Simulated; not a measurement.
A nudged elastic band was laid between two geometries of C₂H₂Cl₃F (8 atoms, charge 0, multiplicity 1).

Computed with RKS BLYP-D4/def2-SVP.

```json
{
 "movable images": "5",
 "climbing image": "yes",
 "spring": "5.0 eV/Å²",
 "optimiser": "quadratic models (default)",
 "start path": "through a guess of the saddle point",
 "force threshold": "0.05 eV/Å",
 "iteration limit": "60",
 "end points": "relaxed"
}
```

First end point:

```xyz
8
Properties=species:S:1:pos:R:3
Cl -1.923 0.808 0.487
C -0.252 0.616 -0.204
Cl -0.323 0.668 -2.009
Cl 0.821 1.937 0.404
C 0.273 -0.754 0.267
F 1.544 -0.983 -0.214
H -0.421 -1.536 -0.108
H 0.281 -0.757 1.377
```

Last end point:

```xyz
8
Properties=species:S:1:pos:R:3
Cl -1.821 0.101 2.033
C 0.376 0.411 -0.826
Cl -0.386 0.915 -2.307
Cl 0.989 1.670 0.231
C 0.466 -0.890 -0.481
F 1.039 -1.279 0.669
H 0.067 -1.705 -1.102
H -0.731 0.776 1.783
```

Task: What changes between the two ends?

Result: Bonds broken: Cl1–C2, C5–H8. Bonds formed: Cl1–H8. C2H2Cl3F becomes C2HCl2F + ClH.

Task: Give the energies along the band, and the barrier.

Result: The forces met the threshold. The highest image is number 3 of 0 to 6, 200.3 kJ/mol above the first end and 157.1 kJ/mol above the last; the last end lies 43.2 kJ/mol above the first. The profile has 2 maxima (images 1, 3) with wells between them (image 2): this band takes more than one step, which may be the mechanism or a detour left from its start path. Neighbouring images differ by up to 2.0 eV, so the band resolves the path poorly. A vibrational analysis at the climbing image gives one clearly imaginary mode, 909i cm⁻¹: a first-order saddle point. The orbitals stay closed-shell, which can raise the energy where a bond breaks towards radicals; this wasn't checked here.

```
image  path coordinate (Å)  energy (kJ/mol)  Cl1–C2 (Å)  C5–H8 (Å)  Cl1–H8 (Å)
    0                 0.00              0.0        1.82       1.11        2.85
    1                 1.52             27.5        1.82       1.11        2.61
    2                 3.04              3.3        1.82       1.11        2.75
    3                 4.56            200.3        2.89       1.19        1.94
    4                 5.52             54.8        3.39       2.21        1.31
    5                 6.47             47.7        3.55       2.57        1.30
    6                 7.43             43.2        3.62       3.06        1.31
```

Task: What is the geometry of the highest image?

Result: 
```xyz
8
Properties=species:S:1:pos:R:3
Cl -1.815 0.651 1.535
C 0.155 0.571 -0.571
Cl -0.930 0.697 -1.886
Cl 1.169 1.885 -0.202
C 0.330 -0.725 0.094
F 1.482 -0.819 0.832
H 0.220 -1.574 -0.617
H -0.612 -0.686 0.815
```

Time of the run: 2.4 min on 2 threads of Arm Neoverse V2, with other jobs on the host, peak memory 0.15 GiB.
